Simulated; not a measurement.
# Abstraction of F: MgHF + C2H5O → MgH + C2H5FO

Species: MgHF `[F][MgH]`, singlet; C2H5O (methoxymethyl) `[CH2]OC`, doublet; MgH, doublet; C2H5FO (methoxymethyl fluoride) `COCF`, singlet. A radical takes F: the energy is the difference in strength between the Mg–F bond broken and the C–F bond made.

Shapes, held fixed at every level: PBE0-D4/def2-TZVP. Flexible molecules stand in one conformer, not always the lowest. Programs: an electronic-structure code. The zero-point and thermal change to 298 K, harmonic and unscaled (PBE0-D4/def2-TZVP), is +8.9 kJ/mol.

**Question.** Estimate ΔH(298 K) of this reaction.

**Answer.** The highest level, CCSD(T)/def2-TZVPP, gives ΔH(298 K) = +104.6 kJ/mol; the levels span +73.2 to +112.9. The column of differences is taken from that level and isn't an error. No measured value is set beside it here. Open shells run unrestricted unless RO is named. Correlated rows may include outer-core shells of Mg, which these sets cover unevenly. Core time is wall time times threads, on shared x86 and Arm servers, and rough.

| level | kind | ΔH(298 K) (kJ/mol) | less CCSD(T)/def2-TZVPP | core time (sum over the molecules) |
| --- | --- | --- | --- | --- |
| SPW92/def2-TZVPP | LDA | +73.2 | -31.4 | 6.5 s |
| r2SCAN-D4/def2-TZVPP | meta-GGA | +111.6 | +7.0 | 26 s |
| B3LYP-D4/def2-TZVPP | global hybrid | +111.6 | +7.0 | 16 s |
| wB97M-V/def2-TZVPP | range-separated hybrid | +112.9 | +8.3 | 50 s |
| MP2/def2-SVP | perturbation theory | +106.4 | +1.8 | – |
| CCSD(T)/def2-SVP | coupled cluster or CI | +104.8 | +0.2 | 17 s |
| CCSD/def2-TZVPP | coupled cluster or CI | +107.3 | +2.7 | – |
| CCSD(T)/def2-TZVPP | coupled cluster or CI | +104.6 | 0.0 | 6.3 min |

Run times: 28 timed runs behind this (inputs of 2 to 9 atoms) took 0.25 s to 1.7 min of wall time each (median 1.8 s), on 2 to 4 threads of AMD EPYC 7R13 or Arm Neoverse V1 (where recorded). Of these: B3LYP-D4/def2-TZVPP single point (4 runs), 0.55 to 3.2 s each; PBE0-D4/def2-TZVP vibrational analysis (4 runs), 4.6 to 73 s each. Each time covers all that its run computed. Some hosts were shared with other jobs. The program was a development build.
